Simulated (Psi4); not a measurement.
# MN15/aug-cc-pVDZ (sweep point 4) run of SiH2O2 (SMILES O[Si]O)

Aim: the vertical electron affinity of SiH2O2 at MN15/aug-cc-pVDZ (sweep point 4), from 2 runs. 

The calculation is run with Psi4 1.11.

4 further runs of the same task are left out: 4 set aside as unsound or not needed.

## 1. The system as given

SiH2O2 has 5 atoms, charge 0, and is taken as a singlet. SMILES: `O[Si]O`. The shape is that of a PBE0-D4/def2-TZVP optimisation. This is one conformer, not always the lowest.

Bond lengths: O1–Si2 1.642 Å, Si2–O3 1.663 Å, O1–H4 0.964 Å, O3–H5 0.960 Å. Angles: O1–Si2–O3 99.4°, Si2–O1–H4 117.5°, Si2–O3–H5 116.1°.

## 2. The energy at MN15/aug-cc-pVDZ (sweep point 4)

The input, job.dat:

```
memory 1600 MB

molecule {
  0 1
  O     -1.443200    -0.105600    -0.275000
  Si    -0.212000    -0.791300     0.567700
  O      1.036000     0.187500     0.068600
  H     -1.231900     0.648900    -0.836100
  H      1.901100    -0.013100     0.433400
  symmetry c1
}

set globals {
  puream               true
  scf_type             pk
  dft_radial_points    50
  dft_spherical_points 194
}

E, wfn = energy('mn15/aug-cc-pVDZ', return_wfn=True)
```

Launch:

```sh
$ psi4 -i job.dat -o job.out -n 1
```

job.out:

```text
[...]
  Running in c1 symmetry.
[...]
  Nuclear repulsion =  103.646253627355790
[...]
  Multiplicity = 1
[...]
  Nalpha       = 16
  Nbeta        = 16
[...]
    Number of basis functions: 91
[...]
   @RKS iter   1:  -440.62009133433077   -3.41613e-01   1.04218e-02 ADIIS/DIIS
[...]
   @RKS iter   8:  -440.95772524364446   -3.66510e-08   5.91771e-07 DIIS
[...]
    Orbital Energies [Eh]
    ---------------------
    Doubly Occupied:
       1A    -65.328686     2A    -18.855605     3A    -18.848880
       4A     -5.191215     5A     -3.721300     6A     -3.718059
       7A     -3.712623     8A     -1.075267     9A     -1.045762
      10A     -0.616864    11A     -0.575237    12A     -0.458259
      13A     -0.430985    14A     -0.421647    15A     -0.386536
      16A     -0.283606
[...]
  @RKS Final Energy:  -440.95772524364446
   => Energetics <=
    Nuclear Repulsion Energy =            103.6462536273557902
    One-Electron Energy =                -815.6897314815125810
    Two-Electron Energy =                 293.1707820804306834
    DFT Exchange-Correlation Energy =     -22.0850294699183429
    Empirical Dispersion Energy =           0.0000000000000000
    VV10 Nonlocal Energy =                  0.0000000000000000
    Total Energy =                       -440.9577252436444610
[...]
 Multipole Moments:
 ------------------------------------------------------------------------------------
     Multipole            Electronic (a.u.)      Nuclear  (a.u.)        Total (a.u.)
 ------------------------------------------------------------------------------------
 L = 1.  Multiply by 2.5417464519 to convert [e a0] to [Debye]
 Dipole X            :         -0.3294949            0.9827718            0.6532769
 Dipole Y            :         -0.9363047            1.2000747            0.2637700
 Dipole Z            :          0.6799575           -0.7406014           -0.0606440
 Magnitude           :                                                    0.7071230
[...]
```

It took 6.6 s on 1 thread of Intel Xeon Platinum 8488C (Sapphire Rapids), shared host; peak memory 0.72 GiB.

## 3. The doublet anion

The input, calc.dat:

```
memory 1600 mb

molecule m {
  -1 2
  O     -1.443200    -0.105600    -0.275000
  Si    -0.212000    -0.791300     0.567700
  O      1.036000     0.187500     0.068600
  H     -1.231900     0.648900    -0.836100
  H      1.901100    -0.013100     0.433400
  units angstrom
  symmetry c1
}

set globals {
  basis                aug-cc-pVDZ
  reference            uks
  puream               true
  scf_type             pk
  dft_radial_points    50
  dft_spherical_points 194
  maxiter              150
}

energy("mn15")
```

Launch:

```sh
$ psi4 -i calc.dat -o calc.out -n 1
```

calc.out:

```text
[...]
  Running in c1 symmetry.
[...]
  Nuclear repulsion =  103.646253627355790
[...]
  Multiplicity = 2
[...]
  Nalpha       = 17
  Nbeta        = 16
[...]
    Number of basis functions: 91
[...]
   @UKS iter   1:  -440.48881091717953   -2.10332e-01   1.12291e-02 ADIIS/DIIS
[...]
   @UKS iter  10:  -440.93919457667772   -2.17351e-07   9.31896e-07 DIIS
[...]
   @S^2 Observed:                7.531532336E-01
[...]
    Orbital Energies [Eh]
    ---------------------
    Alpha Occupied:
       1A    -65.114866     2A    -18.664700     3A    -18.658767
       4A     -4.978076     5A     -3.506355     6A     -3.506123
       7A     -3.501258     8A     -0.888540     9A     -0.860255
      10A     -0.430362    11A     -0.390519    12A     -0.272915
      13A     -0.248216    14A     -0.239017    15A     -0.207188
      16A     -0.091703    17A      0.065174
    Alpha Virtual:
      18A      0.136692    19A      0.148123    20A      0.160813
      21A      0.175822    22A      0.180121    23A      0.215579
      24A      0.249887    25A      0.274175    26A      0.293165
[...]
  @UKS Final Energy:  -440.93919457667772
   => Energetics <=
    Nuclear Repulsion Energy =            103.6462536273557902
    One-Electron Energy =                -821.9235764238248976
    Two-Electron Energy =                 299.5252664983370323
    DFT Exchange-Correlation Energy =     -22.1871382785456639
    Empirical Dispersion Energy =           0.0000000000000000
    VV10 Nonlocal Energy =                  0.0000000000000000
    Total Energy =                       -440.9391945766777212
[...]
 Multipole Moments:
 ------------------------------------------------------------------------------------
     Multipole            Electronic (a.u.)      Nuclear  (a.u.)        Total (a.u.)
 ------------------------------------------------------------------------------------
 L = 1.  Multiply by 2.5417464519 to convert [e a0] to [Debye]
 Dipole X            :         -0.3813754            0.9827718            0.6013963
 Dipole Y            :          0.1834417            1.2000747            1.3835165
 Dipole Z            :         -0.2369658           -0.7406014           -0.9775672
 Magnitude           :                                                    1.7976187
[...]
```

Run time: 8.7 s. Hardware: 1 thread of Intel Xeon Platinum 8488C (Sapphire Rapids), shared host; peak memory 0.73 GiB.

## 4. Summary of results

At MN15/aug-cc-pVDZ (sweep point 4):

| quantity | value |
| --- | --- |
| singlet SiH2O2: total energy | -440.95773 Eh |
| singlet SiH2O2: dipole moment | 1.80 D |
| singlet SiH2O2: HOMO energy | -7.72 eV |
| singlet SiH2O2: LUMO energy | -0.71 eV |
| singlet SiH2O2: HOMO–LUMO gap | 7.01 eV |
| doublet anion: total energy | -440.93919 Eh |
| doublet anion: HOMO energy (highest over α and β) | 1.77 eV |
| doublet anion: LUMO energy (lowest over α and β) | 3.72 eV |
| doublet anion: ⟨S²⟩ | 0.753 |
| vertical electron affinity (to the doublet anion) | -0.504 eV |

In words: The anion lies 0.50 eV (48.7 kJ/mol) above the neutral: the electron isn't bound at this level, and such a value depends on the basis. The HOMO (doublet anion) lies at positive energy, 1.77 eV; only total energies tell whether the electron is bound.
